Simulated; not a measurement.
Input:

Input:
```yaml
crystal:
  periodic: [false, false, false]
  atoms:
    - {symbol: O, position_ang: [0.00099809, 0.01389308, 1.14711140]}
    - {symbol: C, position_ang: [0.00924645, 1.12452499, 0.24677396]}
    - {symbol: C, position_ang: [-0.00831003, -1.06235820, 0.31731738]}
    - {symbol: C, position_ang: [0.00561935, 0.80061591, -1.07178213]}
    - {symbol: C, position_ang: [-0.00608590, -0.66131746, -0.98413576]}
    - {symbol: H, position_ang: [0.01719716, 2.05952955, 0.79186404]}
    - {symbol: H, position_ang: [-0.01570943, -2.02795876, 0.80476096]}
    - {symbol: H, position_ang: [-0.01229172, -1.35150690, -1.82255693]}
basis:
  gaussian:
    orbitals: cc-pVTZ
total_charge: -1
magnetization: {spin_polarized: false}
correlation: {method: ccsd_t, electrons: outside_noble_gas}
```

Question: Which total energy does the run end on?

Answer: -228.98232 Eh (CCSD(T)/cc-pVTZ). The basis has 192 functions. The run takes about 50 core-seconds (a rough figure).

It need not be the lowest isomer of its formula. Whether it binds its extra electron was not tested at this geometry.
